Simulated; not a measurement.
Job for the program: R-RI-MP2/aug-cc-pV(Q+d)Z on Si2H6 (SMILES [SiH3][SiH3]). Files ending in .json are basis or fitting sets from the Basis Set Exchange.

Input:
```yaml
crystal:
  periodic: [false, false, false]
  atoms:
    - {symbol: Si, position_ang: [-0.42224677, -0.17064279, 5.23981039]}
    - {symbol: Si, position_ang: [-0.39306729, -0.16977596, 2.89615928]}
    - {symbol: H, position_ang: [-1.76996695, -0.55755153, 5.71966105]}
    - {symbol: H, position_ang: [-0.09492958, 1.18239471, 5.74750020]}
    - {symbol: H, position_ang: [0.57411721, -1.13894779, 5.75482025]}
    - {symbol: H, position_ang: [-0.68295668, -1.51223894, 2.34339411]}
    - {symbol: H, position_ang: [0.97424272, 0.22039609, 2.43984237]}
    - {symbol: H, position_ang: [-1.34854097, 0.81253999, 2.33586499]}
basis:
  gaussian:
    orbitals: aug-cc-pV_Q+d_Z.json
    fitting: {mean_field: def2-universal-JKFIT, correlation: aug-cc-pVQZ-RIFIT.json}
magnetization: {spin_polarized: false}
correlation: {method: mp2, electrons: outside_noble_gas}
scf: {lower_state_search: off}
```

It printed:

```
WARN dft: RAYON_NUM_THREADS=1 ignored (pool sized by the plan → 1); use --threads N
Functional definition: HF
these checks for a lower state are left out or cut short: stability, starts, cluster_reference, orbital_swaps, neighbouring_geometries, increment
integrals: 0.68 GiB planned
364 factors; integrals over basis functions are off by at most 6.2e0 eV
mean field: 1.02 GiB planned
mean field evaluation 1: about -15818.9870 eV, gradient 1.4e1 eV
mean field evaluation 2: about -15820.0992 eV, gradient 4.3e0 eV
mean field evaluation 4: about -15820.2381 eV, gradient 1.7e-1 eV
mean field -15820.23834657 eV, -581.3830358938 hartree, gradient 1.3e-6 eV, S^2 0.000000; 0 other end points of the search recorded, 0 dependent functions left out
10 core orbitals not correlated
868 factors; their error is unknown
reference -15820.23834657 eV, -581.3830358938 hartree; 7, 7 occupied and 437, 437 virtual orbitals, 868 factors
second order -7.76374299 eV of doubles, -0.00000000 eV of singles
Total energy: -15828.00208956 eV, -581.6683481863 hartree
Checks for a lower state left out: stability, starts, cluster_reference, orbital_swaps, neighbouring_geometries, increment
```

The calculation finished and met its thresholds.

Cost: around 7 core-seconds (rough).
